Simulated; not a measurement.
Input for the program: U-PBE0/def2-TZVPP on NO, 2S+1 = 4, a spin state set in the input, which need not be the lowest.

Input:
```yaml
crystal:
  periodic: [false, false, false]
  atoms:
    - {symbol: N, position_ang: [0.00000000, 0.00000000, 0.00000000]}
    - {symbol: O, position_ang: [0.00000000, 0.00000000, 1.30200000]}
basis:
  gaussian:
    orbitals: def2-TZVPP
hamiltonian:
  xc: {name: PBE0}
magnetization: {spin_polarized: true, initial_magnetization: 3}
relax: {f_tol: 0.002, max_steps: 120}
```

It printed:

```
WARN dft: RAYON_NUM_THREADS=2 ignored (pool sized by the plan → 2); use --threads N
Functional definition: PBE0
integrals: 0.01 GiB planned
306 factors; their error is unknown
mean field: 0.13 GiB planned
mean field evaluation 1: about -3526.6516 eV, gradient 1.4e1 eV
mean field evaluation 2: about -3526.8054 eV, gradient 1.3e1 eV
mean field evaluation 4: about -3527.4733 eV, gradient 1.2e0 eV
mean field evaluation 8: about -3527.4909 eV, gradient 2.6e-2 eV
mean field evaluation 16: about -3527.4909 eV, gradient 6.6e-5 eV
mean field -3527.49090151 eV, -129.6328996112 hartree, gradient 1.4e-5 eV, S^2 3.761352; 1 other end points of the search recorded, 0 dependent functions left out
the calculation of the forces begins
reference -3527.49091531 eV, -129.6329001185 hartree; 9, 6 occupied and 53, 56 virtual orbitals, 306 factors
relax step   1: F+E_penalty+E_count = -3527.49090151 eV  Δ(F+E_penalty+E_count) = +0.000e0 eV  max|allowed force component| = 4.681e0 eV/Å  Δτ_max = 0.0000 Å  (44 SCF iters, accepted)
these checks for a lower state are left out or cut short: starts, cluster_reference, orbital_swaps, neighbouring_geometries, increment
integrals: 0.01 GiB planned
306 factors; their error is unknown
mean field: 0.13 GiB planned
mean field evaluation 32: about -3527.6698 eV, gradient 1.4e-5 eV
mean field -3527.66982250 eV, -129.6394748362 hartree, gradient 1.4e-5 eV, S^2 3.761556; 0 other end points of the search recorded, 0 dependent functions left out
the calculation of the forces begins
reference -3527.66983667 eV, -129.6394753570 hartree; 9, 6 occupied and 53, 56 virtual orbitals, 306 factors
relax step   2: F+E_penalty+E_count = -3527.66982250 eV  Δ(F+E_penalty+E_count) = -1.789e-1 eV  max|allowed force component| = 1.654e0 eV/Å  Δτ_max = 0.0290 Å  (34 SCF iters, accepted)
these checks for a lower state are left out or cut short: starts, cluster_reference, orbital_swaps, neighbouring_geometries, increment
integrals: 0.01 GiB planned
306 factors; their error is unknown
mean field: 0.13 GiB planned
mean field -3527.70248846 eV, -129.6406752884 hartree, gradient 1.5e-5 eV, S^2 3.761587; 0 other end points of the search recorded, 0 dependent functions left out
the calculation of the forces begins
reference -3527.70250283 eV, -129.6406758164 hartree; 9, 6 occupied and 53, 56 virtual orbitals, 306 factors
relax step   3: F+E_penalty+E_count = -3527.70248846 eV  Δ(F+E_penalty+E_count) = -3.267e-2 eV  max|allowed force component| = 2.912e-1 eV/Å  Δτ_max = 0.0172 Å  (34 SCF iters, accepted)
these checks for a lower state are left out or cut short: starts, cluster_reference, orbital_swaps, neighbouring_geometries, increment
integrals: 0.01 GiB planned
306 factors; their error is unknown
mean field: 0.13 GiB planned
mean field -3527.70368714 eV, -129.6407193390 hartree, gradient 1.8e-5 eV, S^2 3.761585; 0 other end points of the search recorded, 0 dependent functions left out
the calculation of the forces begins
reference -3527.70370156 eV, -129.6407198689 hartree; 9, 6 occupied and 53, 56 virtual orbitals, 306 factors
relax step   4: F+E_penalty+E_count = -3527.70368714 eV  Δ(F+E_penalty+E_count) = -1.199e-3 eV  max|allowed force component| = 2.468e-2 eV/Å  Δτ_max = 0.0045 Å  (34 SCF iters, accepted)
these checks for a lower state are left out or cut short: starts, cluster_reference, orbital_swaps, neighbouring_geometries, increment
integrals: 0.01 GiB planned
306 factors; their error is unknown
mean field: 0.13 GiB planned
mean field -3527.70369508 eV, -129.6407196306 hartree, gradient 1.8e-5 eV, S^2 3.761585; 0 other end points of the search recorded, 0 dependent functions left out
the calculation of the forces begins
reference -3527.70370949 eV, -129.6407201603 hartree; 9, 6 occupied and 53, 56 virtual orbitals, 306 factors
relax step   5: F+E_penalty+E_count = -3527.70369508 eV  Δ(F+E_penalty+E_count) = -7.935e-6 eV  max|allowed force component| = 8.497e-3 eV/Å  Δτ_max = 0.0005 Å  (35 SCF iters, accepted)
these checks for a lower state are left out or cut short: starts, cluster_reference, orbital_swaps, neighbouring_geometries, increment
integrals: 0.01 GiB planned
306 factors; their error is unknown
mean field: 0.13 GiB planned
mean field evaluation 64: about -3527.7037 eV, gradient 1.8e-5 eV
mean field -3527.70369614 eV, -129.6407196696 hartree, gradient 1.8e-5 eV, S^2 3.761585; 0 other end points of the search recorded, 0 dependent functions left out
the calculation of the forces begins
reference -3527.70371055 eV, -129.6407201994 hartree; 9, 6 occupied and 53, 56 virtual orbitals, 306 factors
relax step   6: F+E_penalty+E_count = -3527.70369614 eV  Δ(F+E_penalty+E_count) = -1.063e-6 eV  max|allowed force component| = 5.626e-6 eV/Å  Δτ_max = 0.0001 Å  (36 SCF iters, accepted)
integrals: 0.01 GiB planned
306 factors; their error is unknown
mean field: 0.13 GiB planned
mean field -3527.70369614 eV, -129.6407196696 hartree, gradient 1.8e-5 eV, S^2 3.761585; 2 other end points of the search recorded, 0 dependent functions left out
the calculation of the forces begins
reference -3527.70371055 eV, -129.6407201994 hartree; 9, 6 occupied and 53, 56 virtual orbitals, 306 factors
Total energy: -3527.70371055 eV, -129.6407201994 hartree
Atom 0 at     0.000000     0.000000    -0.050420 Å, force     0.000000    -0.000000     0.000006 eV/Å
Atom 1 at    -0.000000    -0.000000     1.352420 Å, force    -0.000000     0.000000    -0.000006 eV/Å
Dipole moment:    -0.000000     0.000000     0.064594 e Å
```

The calculation finished and met its thresholds.

Cost: roughly 6 core-seconds.
